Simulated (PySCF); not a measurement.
A molecule has these computed properties:

| Property | Result |
|---|---|
| orbital gap (r2SCAN/def2-TZVPD, PySCF; gas phase, geometry B3LYP-D3(BJ)/def2-SVP) | 5.50 eV |
| orbital gap (PBE/def2-TZVPD, PySCF; gas phase, geometry PBE0-D3(BJ)/def2-SVP) | 4.98 eV |
| orbital gap (PBE/def2-TZVPD, PySCF; gas phase, geometry B3LYP-D3(BJ)/def2-SVP) | 4.86 eV |
| mean static polarisability (r2SCAN/def2-TZVPD, PySCF; gas phase, geometry B3LYP-D3(BJ)/def2-SVP) | 69.9 bohr³ |
| highest occupied level (PBE/def2-TZVPD, PySCF; gas phase, geometry PBE0-D3(BJ)/def2-SVP) | -8.08 eV |
| mean static polarisability (M06-2X/def2-TZVPD, PySCF; gas phase, geometry PBE0-D3(BJ)/def2-SVP) | 66.9 bohr³ |
| dipole moment (PBE/def2-TZVPD, PySCF; gas phase, geometry B3LYP-D3(BJ)/def2-SVP) | 0.00 D |
| mean static polarisability (PBE/def2-TZVPD, PySCF; gas phase, geometry PBE0-D3(BJ)/def2-SVP) | 72.0 bohr³ |
| highest occupied level (M06-2X/def2-TZVPD, PySCF; gas phase, geometry PBE0-D3(BJ)/def2-SVP) | -10.85 eV |

To which candidate do these values belong?
(A) Cl2Sb+ (SMILES [Cl][Sb+][Cl])
(B) BCl3 (SMILES ClB(Cl)Cl)
(C) Cl3Ga (SMILES [Cl][Ga]([Cl])[Cl])
(D) BaCl2 (SMILES [Cl][Ba][Cl])

C, Cl3Ga (SMILES [Cl][Ga]([Cl])[Cl]). The others differ: BaCl2 (SMILES [Cl][Ba][Cl]) has dipole moment 7.02 D (PBE/def2-TZVPD, PySCF; gas phase, geometry B3LYP-D3(BJ)/def2-TZVP) and highest occupied level -6.29 eV (PBE/def2-TZVPD, PySCF; gas phase, geometry B3LYP-D3(BJ)/def2-TZVP); Cl2Sb+ (SMILES [Cl][Sb+][Cl]) has highest occupied level -13.68 eV (PBE/def2-TZVPD, PySCF; gas phase, geometry PBE0-D3(BJ)/def2-TZVP) and mean static polarisability 59.1 bohr³ (PBE/def2-TZVPD, PySCF; gas phase, geometry PBE0-D3(BJ)/def2-TZVP); BCl3 (SMILES ClB(Cl)Cl) has mean static polarisability 56.2 bohr³ (r2SCAN/def2-TZVPD, PySCF; gas phase, geometry PBE0-D3(BJ)/def2-SVP) and mean static polarisability 55.5 bohr³ (M06-2X/def2-TZVPD, PySCF; gas phase, geometry TPSSh-D3(BJ)/def2-SVP).
